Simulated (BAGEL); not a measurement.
# B3LYP/6-31G(d) (density fitting with qzvpp-jkfit, spherical functions) run of CH5AlCl− (SMILES [AlH3-][CH2]Cl)

What is the energy change on altering one bond length of CH5AlCl− at B3LYP/6-31G* (density fitting with qzvpp-jkfit, spherical functions)? 

The results are computed with BAGEL 1.2.2.

### 1 The system as given

CH5AlCl− has 8 atoms, charge -1, and is taken as a singlet. As SMILES, `[AlH3-][CH2]Cl`. Geometry: a GFN2-xTB relaxation, a rough one for these elements and not checked as a minimum.

Bond lengths: Al1–C2 2.072 Å, C2–Cl3 1.792 Å, Al1–H4 1.606 Å, Al1–H5 1.609 Å, Al1–H6 1.606 Å, C2–H7 1.098 Å, C2–H8 1.098 Å. Some angles: Al1–C2–Cl3 89.3°, Al1–C2–H7 123.2°, Al1–C2–H8 123.3°, Cl3–C2–H7 104.6°, Cl3–C2–H8 104.6°, C2–Al1–H4 107.4°, C2–Al1–H5 104.0°, C2–Al1–H6 107.6°, H7–C2–H8 106.1°, H4–Al1–H5 112.6°.

### 2 A single-point energy at B3LYP/6-31G(d) (density fitting with qzvpp-jkfit, spherical functions)

Contents of input.json:

```json
{ "bagel": [

{
  "title": "molecule",
  "basis": "6-31gs.json",
  "df_basis": "qzvpp-jkfit",
  "angstrom": true,
  "geometry": [
    { "atom": "Al", "xyz": [       0.529040,      -0.743220,      -0.468830 ] },
    { "atom": "C", "xyz": [      -0.552420,       0.890100,       0.205470 ] },
    { "atom": "Cl", "xyz": [      -0.533410,       0.194120,       1.856290 ] },
    { "atom": "H", "xyz": [      -0.360650,      -2.052420,      -0.197210 ] },
    { "atom": "H", "xyz": [       0.735250,      -0.451850,      -2.037860 ] },
    { "atom": "H", "xyz": [       1.917270,      -0.772390,       0.337780 ] },
    { "atom": "H", "xyz": [      -0.118540,       1.892390,       0.322350 ] },
    { "atom": "H", "xyz": [      -1.616540,       1.043260,      -0.017970 ] }
  ]
},

{ "title": "ks", "xc_func": "b3lyp", "charge": -1 },

{ "title": "print", "file": "orbitals.molden", "orbitals": true }

]}
```

The basis set 6-31G* is read from a file made from the Basis Set Exchange's data (not shown).

Run with:

```sh
$ BAGEL_NUM_THREADS=1 BAGEL input.json > input.out
```

The log of the run:

```text
* using 1 threads per process

  ===============================================================
  ===============================================================

  *** Geometry ***

  { "atom" : "Al", "xyz" : [      0.999741,     -1.404482,     -0.885960 ] },
  { "atom" : "C", "xyz" : [     -1.043923,      1.682045,      0.388282 ] },
  { "atom" : "Cl", "xyz" : [     -1.007999,      0.366834,      3.507880 ] },
  { "atom" : "H", "xyz" : [     -0.681530,     -3.878512,     -0.372673 ] },
  { "atom" : "H", "xyz" : [      1.389421,     -0.853873,     -3.850997 ] },
  { "atom" : "H", "xyz" : [      3.623115,     -1.459606,      0.638312 ] },
  { "atom" : "H", "xyz" : [     -0.224008,      3.576099,      0.609153 ] },
  { "atom" : "H", "xyz" : [     -3.054818,      1.971476,     -0.033958 ] },

  Number of auxiliary basis functions:      421

  Since a DF basis is specified, we compute 2- and 3-index integrals:
    o Being stored without compression. Storage requirement is 0.012 GB

  Number of basis functions:       60
  Number of electrons      :       41

    * METHOD: MOLECULE                             0.16

  *** Kohn-Sham DFT ***

    * Removing 14146 points whose weight is below 1.00e-10
    * Grid points: 105102

  === Nuclear Repulsion ===
   137.3152198111

       - DIIS with orbital gradients will be used.

  === KS iteration (b3lyp / 6-31gs.json) ===
      0       -694.97795358          0.12136468           0.25
      1       -608.19252915          0.19353480           0.23
      2       -600.11410790          0.11646981           0.23
      3       -705.41354458          0.13489753           0.23
      4       -726.39490607          0.13242770           0.23
      5       -724.57325892          0.12863898           0.23
      6       -723.69090643          0.12631552           0.23
      7       -723.35117715          0.12622081           0.24
      8       -635.82712256          0.17504763           0.23
      9       -743.32398740          0.02625382           0.23
     10       -743.52924858          0.02216584           0.23
     11       -743.74519733          0.00426667           0.23
     12       -743.75408882          0.00184315           0.23
     13       -743.75508765          0.00075980           0.23
     14       -743.75524790          0.00004386           0.23
     15       -743.75524867          0.00000948           0.24
     16       -743.75524870          0.00000218           0.24
     17       -743.75524870          0.00000039           0.23
     18       -743.75524870          0.00000010           0.24
     19       -743.75524870          0.00000006           0.23
     20       -743.75524870          0.00000001           0.23
     21       -743.75524870          0.00000000           0.24
    * SCF iteration converged.

    * Permanent dipole moment:
           (    0.983028,    -1.258460,    -1.183770) a.u.

    * METHOD: KS                                   5.62

    * METHOD: PRINT                                0.01

  ===============================================================
```

Run time: 6 s. Hardware: 1 thread of Arm Neoverse V1, shared host; peak memory 0.33 GiB.

### 3 The distorted shape, same level

Contents of dft.json:

```json
{ "bagel": [

{
  "title": "molecule",
  "basis": "6-31gs.json",
  "df_basis": "qzvpp-jkfit",
  "angstrom": "true",
  "geometry": [
    { "atom": "Al", "xyz": [       1.069791,      -1.559911,      -0.805993 ] },
    { "atom": "C", "xyz": [      -0.552420,       0.890100,       0.205470 ] },
    { "atom": "Cl", "xyz": [      -0.533410,       0.194120,       1.856290 ] },
    { "atom": "H", "xyz": [       0.180101,      -2.869111,      -0.534373 ] },
    { "atom": "H", "xyz": [       1.276001,      -1.268541,      -2.375023 ] },
    { "atom": "H", "xyz": [       2.458021,      -1.589081,       0.000617 ] },
    { "atom": "H", "xyz": [      -0.118540,       1.892390,       0.322350 ] },
    { "atom": "H", "xyz": [      -1.616540,       1.043260,      -0.017970 ] }
  ]
},

{
  "title": "ks",
  "xc_func": "b3lyp",
  "charge": -1
},

{
  "title": "print",
  "file": "orbitals.molden",
  "orbitals": "true"
}

]}
```

The basis set 6-31G* is read from a file made from the Basis Set Exchange's data (not shown).

Run with:

```sh
$ BAGEL_NUM_THREADS=1 BAGEL dft.json > dft.out
```

The log of the run:

```text
* using 1 threads per process

  ===============================================================
  ===============================================================

  *** Geometry ***

  { "atom" : "Al", "xyz" : [      2.021612,     -2.947805,     -1.523106 ] },
  { "atom" : "C", "xyz" : [     -1.043923,      1.682045,      0.388282 ] },
  { "atom" : "Cl", "xyz" : [     -1.007999,      0.366834,      3.507880 ] },
  { "atom" : "H", "xyz" : [      0.340342,     -5.421834,     -1.009819 ] },
  { "atom" : "H", "xyz" : [      2.411292,     -2.397195,     -4.488143 ] },
  { "atom" : "H", "xyz" : [      4.644987,     -3.002928,      0.001166 ] },
  { "atom" : "H", "xyz" : [     -0.224008,      3.576099,      0.609153 ] },
  { "atom" : "H", "xyz" : [     -3.054818,      1.971476,     -0.033958 ] },

  Number of auxiliary basis functions:      421

  Since a DF basis is specified, we compute 2- and 3-index integrals:
    o Being stored without compression. Storage requirement is 0.012 GB

  Number of basis functions:       60
  Number of electrons      :       41

    * METHOD: MOLECULE                             0.16

  *** Kohn-Sham DFT ***

    * Removing 12539 points whose weight is below 1.00e-10
    * Grid points: 106709

  === Nuclear Repulsion ===
   116.6170500485

       - DIIS with orbital gradients will be used.

  === KS iteration (b3lyp / 6-31gs.json) ===
      0       -692.98306883          0.09647224           0.26
      1       -594.88521448          0.17555576           0.25
      2       -598.55883678          0.17199303           0.25
      3       -740.08769201          0.06119965           0.24
      4       -737.71456545          0.07676708           0.24
      5       -743.32570637          0.02655222           0.24
      6       -743.55924610          0.01943290           0.24
      7       -743.69257897          0.00404609           0.24
      8       -743.70167801          0.00139540           0.24
      9       -743.70274664          0.00032677           0.24
     10       -743.70280092          0.00009408           0.25
     11       -743.70280472          0.00003081           0.24
     12       -743.70280531          0.00000672           0.24
     13       -743.70280534          0.00000105           0.24
     14       -743.70280534          0.00000038           0.24
     15       -743.70280534          0.00000007           0.24
     16       -743.70280534          0.00000004           0.24
     17       -743.70280534          0.00000001           0.25
    * SCF iteration converged.

    * Permanent dipole moment:
           (    0.646647,    -0.779917,    -0.899140) a.u.

    * METHOD: KS                                   4.84

    * METHOD: PRINT                                0.01

  ===============================================================
```

It took 5.4 s on 1 thread of Arm Neoverse V1, shared host; peak memory 0.33 GiB.

### 4 What came out

At B3LYP/6-31G* (density fitting with qzvpp-jkfit, spherical functions):

```
                                                              quantity          value
                                             first shape: total energy  -743.75525 Eh
                                              first shape: HOMO energy       -1.34 eV
                                              first shape: LUMO energy        5.30 eV
    first shape: HOMO–LUMO gap (to an unbound level, set by the basis)        6.65 eV
                                         distorted shape: total energy  -743.70281 Eh
                                          distorted shape: HOMO energy       -0.29 eV
                                          distorted shape: LUMO energy        3.82 eV
distorted shape: HOMO–LUMO gap (to an unbound level, set by the basis)        4.10 eV
    energy change with the Al1–C2 bond stretched from 2.072 to 3.108 Å       1.427 eV
```

In words: With the Al1–C2 bond stretched from 2.072 to 3.108 Å the energy rises by 1.43 eV (138 kJ/mol). The first shape isn't relaxed at this level, so the change isn't measured from a minimum.
